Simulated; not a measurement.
What does this script print? It uses the DFT code, driven from Python.

`dimer_ch4fn.py`:
```python
"""Binding of a CH4FN dimer at a trial geometry."""

import dft as az

FIRST = [
    ("N", (-0.4405, -0.1727, -0.7792)),
    ("C", (0.4467, -0.1284, 0.3049)),
    ("F", (-0.0949, 0.7018, 1.2337)),
    ("H", (-1.3172, -0.3887, -0.4071)),
    ("H", (-0.6129, 0.8366, -1.0887)),
    ("H", (0.5651, -1.1072, 0.7358)),
    ("H", (1.4534, 0.2585, 0.0005)),
]
SECOND = [
    ("N", (4.3494, -0.4006, 1.8323)),
    ("C", (3.6883, -1.0315, 0.7697)),
    ("F", (3.8512, -2.3702, 0.9332)),
    ("H", (4.0173, -0.82, 2.6493)),
    ("H", (5.3574, -0.7585, 1.8354)),
    ("H", (2.6375, -0.8011, 0.7889)),
    ("H", (4.1096, -0.7229, -0.2218)),
]

def energy(atoms, ghosts=()):
    molecule = az.Crystal.molecule()
    for symbol, xyz in atoms:
        molecule = molecule.atom(symbol, xyz)
    calc = (
        molecule.calculation()
        .basis(gaussian="cc-pVDZ")  # the orbital basis, by name
        .correlation("MP2")
    )
    deck = calc.input()
    if ghosts:
        deck = deck.set(az.key.basis.gaussian.ghost_atoms, [{"symbol": s, "position_ang": list(xyz)} for s, xyz in ghosts])
    return az.Session.from_dict(deck).plan().execute().report["free_energy_ev"]


def main() -> None:
    # ghost atoms carry the functions of the partner
    both = energy(FIRST + SECOND)
    alone = energy(FIRST) + energy(SECOND)
    ghosted = energy(FIRST, SECOND) + energy(SECOND, FIRST)
    print(f"dimer {both:.6f} eV")
    print(f"interaction, uncorrected   {96.485332 * (both - alone):8.3f} kJ/mol")
    print(f"interaction, counterpoise  {96.485332 * (both - ghosted):8.3f} kJ/mol")
    print(f"basis-set superposition    {96.485332 * (alone - ghosted):8.3f} kJ/mol")


if __name__ == "__main__":
    main()
```

```console
$ python dimer_ch4fn.py
dimer -10589.561961 eV
interaction, uncorrected     13.016 kJ/mol
interaction, counterpoise    17.250 kJ/mol
basis-set superposition       4.233 kJ/mol
```

Uncorrected it is 13.016 kJ/mol, with the counterpoise correction 17.250 kJ/mol; the difference, 4.23 kJ/mol, is the superposition error. In this basis both values are repulsive.

Reading the output:
- Total energies depend on the basis set; only differences at equal settings carry meaning.
- The dimer is a generated trial pose of unrelaxed monomers, not a minimum, so the figure is no binding energy, and the basis set is small.
- Finished in 6.8 s on 1 thread of Arm Neoverse V1, with other jobs on the host, peak memory 0.27 GiB.
